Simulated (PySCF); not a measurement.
## Basis-set dependence of excited states

sec-butylamine, C4H11N.
SMILES: `CC[C@@H](C)N`

TDDFT with PBE0 (PySCF), vertical singlets, core orbitals frozen in the response, spherical d and f functions. The structure is a single PBE0-D3(BJ)/def2-SVP conformer in the gas phase; no vibrational or solvent corrections.

Compare 6-31G*, def2-SVP, def2-SVPD and def2-TZVP for this molecule.

| basis | functions | diffuse | S1 (eV) | S2 (eV) | S3 (eV) | S4 (eV) | S5 (eV) | LUMO (eV) | α (au) |
| --- | --- | --- | --- | --- | --- | --- | --- | --- | --- |
| 6-31G* | 92 | no | 7.41 | 8.61 | 8.86 | 9.38 | 9.51 | 2.52 | 50.6 |
| def2-SVP | 125 | no | 6.79 | 7.86 | 8.06 | 8.45 | 8.85 | 1.69 | 52.8 |
| def2-SVPD | 188 | yes | 6.31 | 7.13 | 7.28 | 7.53 | 8.22 | 0.75 | 61.0 |
| def2-TZVP | 221 | no | 6.44 | 7.47 | 7.68 | 8.06 | 8.50 | 1.04 | 59.3 |

States are compared by their number. Against the only diffuse basis here (def2-SVPD, itself not a converged limit), sets without diffuse functions differ by up to 1.10 eV in S1 and 1.29 eV in S5. State by state, the largest deviation of a set without diffuse functions is S1 1.10, S2 1.47, S3 1.58, S4 1.84, S5 1.29 eV. The same number needn't mean the same state in each row. Against def2-SVPD the polarisability deviates by -17% in 6-31G*, -14% in def2-SVP, -3% in def2-TZVP.

Wall time of the runs with 16 atoms in the input: TDDFT PBE0/6-31G*, 18 s; TDDFT PBE0/def2-SVP, 25 s; TDDFT PBE0/def2-TZVP, 55 s; TDDFT PBE0/def2-SVPD, 73 s. They ran on one thread (processor not recorded). The times give a sense of scale, and aren't a controlled comparison.
